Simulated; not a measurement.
hcp Co, treated with PBEsol (PAW).

Run with plane-wave cutoff 500 eV, 36×36×18 k mesh (along the axes of the cell as run), Fermi–Dirac smearing 0.1 eV, spin-polarised with parallel moments, scalar-relativistic PAW data made under PBE.

Cell (relaxed at this level):

```xyz
2
Lattice="2.4562 0.0000 0.0000 -1.2281 2.1271 0.0000 0.0000 0.0000 3.9723" Properties=species:S:1:pos:R:3 pbc="T T T"
Co     0.0000     1.4181     0.9931
Co     1.2281     0.7090     2.9792
```

Predict the magnetic moment per atom (the cell's total over its atoms).


* **magnetic moment per atom (the cell's total over its atoms)**: 1.57 μB

The run finds no gap.

Note: the magnetic order was assumed, not searched for or taken from measurement.

Moments are spin moments.

Static lattice: no zero-point or thermal effects.
